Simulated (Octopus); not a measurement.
# PF5 (pentafluorophosphorane): a chain of runs, part 3 of 4

Octopus 16.4. Earlier steps stand in the parts before.

**4. Energy and gradient at PBE (scalar, in the pseudopotentials, sg15 potentials, box margin 5 angstrom, extra states 0, grid spacing 0.15 angstrom, mix field default) (run 6)**

Command:

```sh
$ OMP_NUM_THREADS=1 octopus > gs.log
```

Standard output:

```text
Version                : 16.4
************************** Calculation Mode **************************
Input: [CalculationMode = gs]
Input: [SpinComponents = unpolarized]
******************************* Space ********************************
Octopus will run in 3 dimension(s).
Octopus will treat the system as periodic in 0 dimension(s).
Input: [AllElectronType = no]
Input: [PseudopotentialSet = sg15]
Reading Coordinates from Coordinates block
****************************** Species *******************************
  Species 'F'
    type             : pseudopotential
    file format      : UPF2
    valence charge   : 7.0
    atomic number    :   9
    form on file     : kleinman-bylander
    lmax             : 1
    llocal           : -1
    projectors per l : 2
    total projectors : 4
    application form : kleinman-bylander
    orbitals         :  0
    bound orbitals   :  0
  Species 'P'
    type             : pseudopotential
    file format      : UPF2
    valence charge   : 5.0
    atomic number    :  15
    form on file     : kleinman-bylander
    lmax             : 1
    llocal           : -1
    projectors per l : 2
    total projectors : 4
    application form : kleinman-bylander
    orbitals         :  0
    bound orbitals   :  0
Refinement of some symmetry elements was terminated before convergence was reached.
Some symmetry elements may remain unidentified.
***************************** Symmetries *****************************
Symmetry elements : (C3) 3*(C2) (S3) 4*(sigma)
Symmetry group    : D3h
Input: [CurvMethod = curv_affine]
Input: [DerivativesStencil = stencil_star]
Input: [SmearingFunction = semiconducting]
Input: [SymmetrizeDensity = no]
******************************* States *******************************
Total electronic charge  =       40.000
Number of states         =       20
States block-size        =        4
************************** Parallelization ***************************
Info: Octopus will run in *serial*
******************************** Grid ********************************
Simulation Box:
  Type = minimum
  Radius  [A] =   5.000
Main mesh:
  Spacing [A] = ( 0.150, 0.150, 0.150)    volume/point [A^3] =      0.00337
  # inner mesh =     289018
  # total mesh =     368826
  Grid Cutoff [eV] =  1671.245006    Grid Cutoff [Ry] =   122.834253
Input: [StatesPack = yes]
Input: [StatesOrthogonalization = cholesky_serial]
Info: the XCFunctional has been selected to match the pseudopotentials
      used in the calculation.
**************************** Theory Level ****************************
Input: [TheoryLevel = kohn_sham]
Exchange-correlation:
  Exchange
    Perdew, Burke & Ernzerhof (GGA)
  Correlation
    Perdew, Burke & Ernzerhof (GGA)
****************************** Hartree *******************************
Input: [DressedOrbitals = no]
The chosen Poisson solver is 'interpolating scaling functions'
Input: [FilterPotentials = filter_TS]
Info: Pseudopotential for F
  Radii for localized parts:
    local part     =  1.2 A
    non-local part =  1.1 A
    orbitals       =  0.0 A
Info: Pseudopotential for P
  Radii for localized parts:
    local part     =  1.2 A
    non-local part =  1.6 A
    orbitals       =  0.0 A
Input: [RelativisticCorrection = non_relativistic]
Input: [DFTULevel = dft_u_none]
Input: [MagneticConstrain = 0]
****************** Approximate memory requirements *******************
Mesh
  global  :       2.8 MiB
  local   :      11.3 MiB
  total   :      14.1 MiB
States
  real    :      56.3 MiB (par_kpoints + par_states + par_domains)
  complex :     112.6 MiB (par_kpoints + par_states + par_domains)
Info: Generating external potential
      done.
Input: [InteractionTiming = timing_exact]
Info: Octopus initialization completed.
Info: Starting calculation mode.
Info: Allocating ground state wave-functions
      Block       1 contains       4 states:       1 -       4
      Block       2 contains       4 states:       5 -       8
      Block       3 contains       4 states:       9 -      12
      Block       4 contains       4 states:      13 -      16
      Block       5 contains       4 states:      17 -      20
Info: Ground-state allocation done.
**************************** Eigensolver *****************************
Input: [Eigensolver = cg]
Input: [Preconditioner = pre_filter]
Input: [PreconditionerFilterFactor = 0.5000]
Input: [SubspaceDiagonalization = standard]
Input: [MixField = potential] (what to mix during SCF cycles)
Input: [MixingScheme = broyden]
Info: Mixing uses    4 steps and restarts after   20 steps.
Input: [LCAOStart = lcao_states]
Input: [LCAOScaleFactor = 1.000]
Input: [LCAOMaximumOrbitalRadius = 10.58 A]
** Warning:
**   The are no atomic orbitals available, cannot do LCAO.
Info: Unnormalized total charge =     39.976455
Info: Renormalized total charge =     40.000000
Info: Setting up Hamiltonian.
Orthogonalizing wavefunctions.
Info: Ground-state restart information will be written to 'restart/gs'.
Info: SCF using real wavefunctions.
Info: Starting SCF iteration.
*********************** SCF CYCLE ITER #    1 ************************
 etot  =  6.16830085E+03 abs_ev   =  5.11E+04 rel_ev   =  1.31E+01
 ediff =        2.27E+02 abs_dens =  7.21E+01 rel_dens =  1.80E+00
Converged eigenvectors: 0
#  State  Eigenvalue [eV]  Occupation    Error
      1        6.636948    2.000000   ( 2.7E+00)
      2       90.459746    2.000000   ( 4.9E+00)
      3       97.017271    2.000000   ( 5.3E+00)
      4       97.295301    2.000000   ( 5.2E+00)
      5       98.562658    2.000000   ( 5.3E+00)
      6       99.633159    2.000000   ( 5.3E+00)
      7      100.031643    2.000000   ( 5.2E+00)
      8      100.870754    2.000000   ( 5.2E+00)
  [output of 3 eigenvalues skipped: maximum error = 5.2E+00]
     12      103.404668    2.000000   ( 5.2E+00)
     13      103.868788    2.000000   ( 5.2E+00)
     14      104.765674    2.000000   ( 5.2E+00)
     15      105.039159    2.000000   ( 5.2E+00)
     16      105.122874    2.000000   ( 5.2E+00)
     17      106.170285    2.000000   ( 5.2E+00)
     18      106.410272    2.000000   ( 5.2E+00)
     19      107.122439    2.000000   ( 5.2E+00)
     20      107.529085    2.000000   ( 5.2E+00)
                                                                     ^
*********************** SCF CYCLE ITER #    2 ************************
 etot  = -6.58087926E+03 abs_ev   =  7.15E+03 rel_ev   =  2.20E+00
 ediff =        4.69E+02 abs_dens =  7.42E+01 rel_dens =  1.85E+00
Converged eigenvectors: 0
#  State  Eigenvalue [eV]  Occupation    Error
      1     -104.001778    2.000000   ( 5.3E-01)
      2     -101.082132    2.000000   ( 9.7E-01)
      3     -100.422137    2.000000   ( 1.1E+00)
      4     -100.058292    2.000000   ( 9.3E-01)
      5      -99.561524    2.000000   ( 1.0E+00)
      6      -80.566408    2.000000   ( 9.3E-01)
      7      -79.241156    2.000000   ( 8.6E-01)
      8      -78.885709    2.000000   ( 8.9E-01)
  [output of 3 eigenvalues skipped: maximum error = 9.1E-01]
     12      -77.234253    2.000000   ( 9.1E-01)
     13      -76.630999    2.000000   ( 9.2E-01)
     14      -76.147094    2.000000   ( 9.2E-01)
     15      -75.769105    2.000000   ( 9.5E-01)
     16      -74.609437    2.000000   ( 9.7E-01)
     17      -71.571339    2.000000   ( 1.0E+00)
     18      -70.580282    2.000000   ( 1.0E+00)
     19      -67.371700    2.000000   ( 1.0E+00)
     20      -59.843352    2.000000   ( 1.0E+00)
                                                                     ^
[eigenvalue tables of the cycles between left out]
*********************** SCF CYCLE ITER #    3 ************************
 etot  = -5.95828193E+03 abs_ev   =  5.92E+02 rel_ev   =  2.22E-01
 ediff =        2.29E+01 abs_dens =  8.14E+00 rel_dens =  2.03E-01
*********************** SCF CYCLE ITER #    4 ************************
 etot  = -5.50179392E+03 abs_ev   =  3.50E+02 rel_ev   =  1.51E-01
 ediff =        1.68E+01 abs_dens =  2.47E+00 rel_dens =  6.18E-02
*********************** SCF CYCLE ITER #    5 ************************
 etot  = -4.99015758E+03 abs_ev   =  4.00E+02 rel_ev   =  2.09E-01
 ediff =        1.88E+01 abs_dens =  2.31E+00 rel_dens =  5.79E-02
*********************** SCF CYCLE ITER #    6 ************************
 etot  = -4.52222483E+03 abs_ev   =  3.70E+02 rel_ev   =  2.40E-01
 ediff =        1.72E+01 abs_dens =  1.71E+00 rel_dens =  4.28E-02
*********************** SCF CYCLE ITER #    7 ************************
 etot  = -3.35316369E+03 abs_ev   =  9.02E+02 rel_ev   =  1.41E+00
 ediff =        4.30E+01 abs_dens =  4.23E+00 rel_dens =  1.06E-01
*********************** SCF CYCLE ITER #    8 ************************
 etot  = -3.39129220E+03 abs_ev   =  4.37E+01 rel_ev   =  6.39E-02
 ediff =        1.40E+00 abs_dens =  5.73E-01 rel_dens =  1.43E-02
*********************** SCF CYCLE ITER #    9 ************************
 etot  = -3.44444708E+03 abs_ev   =  3.04E+01 rel_ev   =  4.26E-02
 ediff =        1.95E+00 abs_dens =  3.78E-01 rel_dens =  9.46E-03
*********************** SCF CYCLE ITER #   10 ************************
 etot  = -3.41105456E+03 abs_ev   =  2.61E+01 rel_ev   =  3.79E-02
 ediff =        1.23E+00 abs_dens =  1.15E-01 rel_dens =  2.86E-03
*********************** SCF CYCLE ITER #   11 ************************
 etot  = -3.42702376E+03 abs_ev   =  9.29E+00 rel_ev   =  1.33E-02
 ediff =        5.87E-01 abs_dens =  1.07E-01 rel_dens =  2.68E-03
*********************** SCF CYCLE ITER #   12 ************************
 etot  = -3.43039150E+03 abs_ev   =  8.44E-01 rel_ev   =  1.21E-03
 ediff =        1.24E-01 abs_dens =  3.91E-02 rel_dens =  9.77E-04
*********************** SCF CYCLE ITER #   13 ************************
 etot  = -3.43364718E+03 abs_ev   =  1.54E+00 rel_ev   =  2.20E-03
 ediff =        1.20E-01 abs_dens =  3.57E-02 rel_dens =  8.92E-04
*********************** SCF CYCLE ITER #   14 ************************
 etot  = -3.43516060E+03 abs_ev   =  9.65E-01 rel_ev   =  1.38E-03
 ediff =        5.56E-02 abs_dens =  1.12E-02 rel_dens =  2.80E-04
*********************** SCF CYCLE ITER #   15 ************************
 etot  = -3.43407210E+03 abs_ev   =  7.03E-01 rel_ev   =  1.00E-03
 ediff =        4.00E-02 abs_dens =  6.36E-03 rel_dens =  1.59E-04
*********************** SCF CYCLE ITER #   16 ************************
 etot  = -3.43419310E+03 abs_ev   =  1.10E-01 rel_ev   =  1.58E-04
 ediff =        4.45E-03 abs_dens =  9.86E-04 rel_dens =  2.47E-05
*********************** SCF CYCLE ITER #   17 ************************
 etot  = -3.43421171E+03 abs_ev   =  3.37E-02 rel_ev   =  4.82E-05
 ediff =        6.84E-04 abs_dens =  3.57E-04 rel_dens =  8.93E-06
*********************** SCF CYCLE ITER #   18 ************************
 etot  = -3.43418780E+03 abs_ev   =  1.06E-02 rel_ev   =  1.51E-05
 ediff =        8.79E-04 abs_dens =  2.14E-04 rel_dens =  5.36E-06
*********************** SCF CYCLE ITER #   19 ************************
 etot  = -3.43420231E+03 abs_ev   =  1.49E-02 rel_ev   =  2.13E-05
 ediff =        5.33E-04 abs_dens =  5.86E-05 rel_dens =  1.47E-06
*********************** SCF CYCLE ITER #   20 ************************
 etot  = -3.43420325E+03 abs_ev   =  1.05E-03 rel_ev   =  1.51E-06
 ediff =        3.46E-05 abs_dens =  1.85E-05 rel_dens =  4.61E-07
Converged eigenvectors: 0
#  State  Eigenvalue [eV]  Occupation    Error
      1      -33.720612    2.000000   ( 2.7E-06)
      2      -32.022906    2.000000   ( 8.3E-06)
      3      -32.022707    2.000000   ( 1.4E-06)
      4      -31.072257    2.000000   ( 2.7E-06)
      5      -30.218998    2.000000   ( 3.2E-06)
      6      -17.747808    2.000000   ( 4.1E-06)
      7      -15.193873    2.000000   ( 7.1E-06)
      8      -15.193705    2.000000   ( 3.2E-06)
  [output of 3 eigenvalues skipped: maximum error = 5.5E-06]
     12      -12.746296    2.000000   ( 5.7E-06)
     13      -12.745695    2.000000   ( 7.6E-06)
     14      -12.332153    2.000000   ( 2.3E-06)
     15      -11.637685    2.000000   ( 3.4E-06)
     16      -11.096132    2.000000   ( 5.6E-06)
     17      -10.671726    2.000000   ( 2.8E-06)
     18      -10.670371    2.000000   ( 4.0E-06)
     19       -9.965095    2.000000   ( 1.8E-06)
     20       -9.963915    2.000000   ( 3.1E-06)
                                                                     ^
Info: restarting mixing.
*********************** SCF CYCLE ITER #   21 ************************
 etot  = -3.43420309E+03 abs_ev   =  1.06E-04 rel_ev   =  1.52E-07
 ediff =        6.09E-06 abs_dens =  7.99E-06 rel_dens =  2.00E-07
Converged eigenvectors: 0
#  State  Eigenvalue [eV]  Occupation    Error
      1      -33.720611    2.000000   ( 1.5E-06)
      2      -32.022902    2.000000   ( 4.0E-06)
      3      -32.022707    2.000000   ( 1.8E-07)
      4      -31.072253    2.000000   ( 1.4E-06)
      5      -30.218994    2.000000   ( 1.0E-06)
      6      -17.747807    2.000000   ( 2.3E-06)
      7      -15.193874    2.000000   ( 3.2E-06)
      8      -15.193702    2.000000   ( 1.8E-06)
  [output of 3 eigenvalues skipped: maximum error = 3.0E-06]
     12      -12.746293    2.000000   ( 2.9E-06)
     13      -12.745695    2.000000   ( 3.3E-06)
     14      -12.332149    2.000000   ( 1.3E-06)
     15      -11.637683    2.000000   ( 1.8E-06)
     16      -11.096129    2.000000   ( 3.0E-06)
     17      -10.671722    2.000000   ( 1.7E-06)
     18      -10.670367    2.000000   ( 2.2E-06)
     19       -9.965092    2.000000   ( 1.1E-06)
     20       -9.963910    2.000000   ( 6.8E-07)
                                                                     ^
Info: SCF converged in   21 iterations
** Warning:
**   Some of the states are not fully converged!
Info: Number of matrix-vector products:       6440
Octopus emitted 2 warnings.
```

It took 2 min on 1 thread of Arm Neoverse V2, shared host; peak memory 0.27 GiB.

(Part 3 of 4 ends here.)
